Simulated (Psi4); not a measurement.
**CAM-B3LYP/cc-pVTZ (sweep point 2) run of [SiH3]+ (SMILES [SiH3+])**

Aim: the vertical ionisation energy of [SiH3]+ at CAM-B3LYP/cc-pVTZ (sweep point 2), from 2 runs. 

The calculation is run with Psi4 1.11.

## (1) Starting point

[SiH3]+: 4 atoms, total charge +1, spin state singlet. SMILES: `[SiH3+]`. Geometry: relaxed at PBE0-D4/def2-TZVP.

Bond lengths: Si1–H2 1.472 Å, Si1–H3 1.472 Å, Si1–H4 1.472 Å. Angles: H2–Si1–H3 120.0°, H2–Si1–H4 120.0°, H3–Si1–H4 120.0°.

## (2) The energy at CAM-B3LYP/cc-pVTZ (sweep point 2)

File calc.inp:

```
memory 1.6 GB

molecule system {
  1 1
  Si     0.00000000     0.00000000     0.00000000
  H      1.29805288     1.27632102     2.10326518
  H     -0.22374357    -2.77260617    -0.01870829
  H     -1.07430930     1.49609617    -2.08455689
  units bohr
  symmetry c1
}

set {
  basis cc-pVTZ
  puream true
  scf_type pk
  dft_radial_points 99
  dft_spherical_points 590
}

E, wfn = energy("cam-b3lyp", return_wfn=True)
print_variables()
```

On the command line:

```bash
$ psi4 -i calc.inp -o calc.out -n 1
```

calc.out:

```text
[...]
  Running in c1 symmetry.
[...]
  Nuclear repulsion =   15.721450090916820
[...]
  Multiplicity = 1
[...]
  Nalpha       = 8
  Nbeta        = 8
[...]
    Number of basis functions: 76
[...]
   @RKS iter   1:  -290.93248672562089   -1.20216e-01   2.02078e-03 ADIIS/DIIS
[...]
   @RKS iter   6:  -290.94157917068299   -4.49768e-08   1.16404e-07 DIIS
[...]
    Orbital Energies [Eh]
    ---------------------
    Doubly Occupied:
       1A    -66.553892     2A     -5.694912     3A     -4.061909
       4A     -4.049167     5A     -4.049167     6A     -0.894186
       7A     -0.703410     8A     -0.703401
[...]
  @RKS Final Energy:  -290.94157917068299
   => Energetics <=
    Nuclear Repulsion Energy =             15.7214500909168198
    One-Electron Energy =                -428.5690251643941338
    Two-Electron Energy =                 138.3262256829481771
    DFT Exchange-Correlation Energy =     -16.4202297801539032
    Empirical Dispersion Energy =           0.0000000000000000
    VV10 Nonlocal Energy =                  0.0000000000000000
    Total Energy =                       -290.9415791706829850
[...]
 Multipole Moments:
 ------------------------------------------------------------------------------------
     Multipole            Electronic (a.u.)      Nuclear  (a.u.)        Total (a.u.)
 ------------------------------------------------------------------------------------
 L = 1.  Multiply by 2.5417464519 to convert [e a0] to [Debye]
 Dipole X            :         -0.0000022            0.0000000           -0.0000022
 Dipole Y            :          0.0001216           -0.0000845            0.0000371
 Dipole Z            :         -0.0000052            0.0000000           -0.0000052
 Magnitude           :                                                    0.0000375
[...]
```

Run time: 11 s. Hardware: 1 thread of Intel Xeon Platinum 8259CL at 2.50GHz (Skylake/Cascade Lake), shared host; peak memory 0.97 GiB.

## (3) Doublet [SiH3]2+ at the same level

File input.inp:

```
memory 1.6 GB

molecule m {
  2 2
  Si     0.00000000     0.00000000     0.00000000
  H      1.29805288     1.27632102     2.10326518
  H     -0.22374357    -2.77260617    -0.01870829
  H     -1.07430930     1.49609617    -2.08455689
  units au
  symmetry c1
}

set globals {
  basis                cc-pVTZ
  reference            uks
  puream               true
  scf_type             pk
  dft_radial_points    99
  dft_spherical_points 590
  maxiter              100
}

e, wfn = energy("cam-b3lyp", return_wfn=True)
```

On the command line:

```bash
$ psi4 -n 1 input.inp input.out
```

input.out:

```text
[...]
  Running in c1 symmetry.
[...]
  Nuclear repulsion =   15.721450090916820
[...]
  Multiplicity = 2
[...]
  Nalpha       = 8
  Nbeta        = 7
[...]
    Number of basis functions: 76
[...]
   @UKS iter   1:  -290.13124380942804    6.81027e-01   2.89575e-03 ADIIS/DIIS
[...]
   @UKS iter   8:  -290.17729387429489   -1.95296e-08   3.59803e-07 DIIS
[...]
   @S^2 Observed:                7.609424231E-01
[...]
    Orbital Energies [Eh]
    ---------------------
    Alpha Occupied:
       1A    -66.918523     2A     -6.054442     3A     -4.418603
       4A     -4.417140     5A     -4.404996     6A     -1.253925
       7A     -1.085636     8A     -1.016874
    Alpha Virtual:
       9A     -0.626223    10A     -0.488141    11A     -0.438125
      12A     -0.427548    13A     -0.302710    14A     -0.288131
      15A     -0.280537    16A     -0.234740    17A     -0.217149
      18A     -0.171038    19A     -0.080022    20A     -0.077457
      21A     -0.076270    22A     -0.046183    23A      0.045862
      24A      0.067841    25A      0.130174    26A      0.234342
[...]
  @UKS Final Energy:  -290.17729387429489
   => Energetics <=
    Nuclear Repulsion Energy =             15.7214500909168198
    One-Electron Energy =                -422.6477729523091966
    Two-Electron Energy =                 132.9623245130644591
    DFT Exchange-Correlation Energy =     -16.2132955259669771
    Empirical Dispersion Energy =           0.0000000000000000
    VV10 Nonlocal Energy =                  0.0000000000000000
    Total Energy =                       -290.1772938742948895
[...]
 Multipole Moments:
 ------------------------------------------------------------------------------------
     Multipole            Electronic (a.u.)      Nuclear  (a.u.)        Total (a.u.)
 ------------------------------------------------------------------------------------
 L = 1.  Multiply by 2.5417464519 to convert [e a0] to [Debye]
 Dipole X            :         -0.0503918            0.0000000           -0.0503918
 Dipole Y            :         -0.4682965           -0.0000845           -0.4683811
 Dipole Z            :         -0.0252344            0.0000000           -0.0252344
 Magnitude           :                                                    0.4717594
[...]
```

Run time: 17 s. Hardware: 1 thread of Intel Xeon Platinum 8259CL at 2.50GHz (Skylake/Cascade Lake), shared host; peak memory 0.97 GiB.

## (4) Results

At CAM-B3LYP/cc-pVTZ (sweep point 2):

| quantity | value |
| --- | --- |
| singlet [SiH3]+: total energy | -290.94158 Eh |
| singlet [SiH3]+: HOMO energy | -19.14 eV |
| singlet [SiH3]+: LUMO energy | -9.13 eV |
| singlet [SiH3]+: HOMO–LUMO gap | 10.01 eV |
| doublet [SiH3]2+: total energy | -290.17729 Eh |
| doublet [SiH3]2+: HOMO energy (highest over α and β) | -26.79 eV |
| doublet [SiH3]2+: LUMO energy (lowest over α and β) | -22.43 eV |
| doublet [SiH3]2+: ⟨S²⟩ | 0.761 |
| vertical ionisation energy (to the doublet dication) | 20.797 eV |

**Reading.** The vertical ionisation energy comes to 20.80 eV (480 kcal/mol). −ε(HOMO) before ionisation, 19.14 eV, is 1.66 eV below this ionisation energy.
